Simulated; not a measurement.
Calculated with an electronic-structure code (gas phase, PBE0-D4/def2-TZVP geometries, no zero-point term in ΔE). CBS: MP2 limit from def2 TZ/QZ plus the TZ coupled-cluster correction, frozen cores. This one scheme is used for every species. Each species was taken in one conformer, which may not be the lowest.

`N=C(O)CCO` + H₂ → ethanol + `N=CO`  (hydrogenolysis of a C–C bond)

`N=C(O)CCO`:

```xyz
13

N    -0.071   -1.206    0.985
C     0.568   -0.809   -0.034
O     1.561   -1.466   -0.668
C     0.267    0.496   -0.698
C    -0.659    1.386    0.115
O    -1.915    0.805    0.335
H     0.231   -2.114    1.330
H     1.707   -2.321   -0.247
H    -0.182    0.274   -1.673
H     1.215    1.005   -0.901
H    -0.826    2.317   -0.432
H    -0.167    1.643    1.064
H    -1.729   -0.011    0.824
```

H₂:

```xyz
2

H    -0.115   -0.288   -0.207
H     0.115    0.288    0.207
```

`CCO`:

```xyz
9

C     0.086   -0.461   -0.783
C     0.230    0.525    0.355
O    -0.904    0.560    1.198
H     0.959   -0.425   -1.441
H    -0.804   -0.239   -1.375
H    -0.001   -1.486   -0.407
H     0.334    1.540   -0.035
H     1.139    0.307    0.933
H    -1.040   -0.321    1.555
```

`N=CO`:

Z-matrix (Å, degrees):
```
C
O 1 1.336
N 1 1.258 2 122.1
H 1 1.092 2 110.5 3 -180.0
H 2 0.968 1 106.6 3 -0.0
H 3 1.014 1 111.3 2 180.0
```

```csv
level,ΔE (kJ/mol)
HF/def2-TZVPP,-61.3
CCSD/def2-TZVPP,-39.1
```

Question: What does CCSD(T)/CBS give? (An estimate is asked.)

Answer: Computed: -33.2 kJ/mol. The listed levels differ from it by -28.1, -5.9 kJ/mol.

Largest T1 diagnostic among the species: 0.014.

In def2-TZVPP, CCSD(T) changes the Hartree–Fock value by +28.3 kJ/mol (the triples alone add +6.1 kJ/mol) and MP2 changes it by +32.8 kJ/mol. The D4 term adds +13.3 kJ/mol with B3LYP and +7.4 kJ/mol with PBE0; it sums over pairs of atoms, weighted by their polarisabilities, and B3LYP, whose exchange is more repulsive, gets the larger term.

B3LYP here is the variant with VWN-RPA as its local correlation; programs differ in this.

CCSD(T)/CBS has its own doubt, a few kJ/mol and more with outer-core shells, so smaller differences from it don't rank the levels.

Wall times of runs on species here (2 to 13 atoms): PBE0-D4/def2-TZVPP single point (4 runs), 0.05 to 3.3 s each on 2 to 4 threads; PBE0-D4/def2-TZVP relaxation (4 runs), 0.15 to 40 s each on 2 to 4 threads; CCSD(T)/def2-TZVPP single point (4 runs), 0.1 s to 6.6 min each on 2 to 4 threads; PBE0-D4/def2-TZVP vibrational analysis (3 runs), 0.15 to 63 s each on 2 threads. They ran on Arm Neoverse V1 or Arm Neoverse V2 (where recorded). Some hosts were shared with other jobs. The program was a development build.
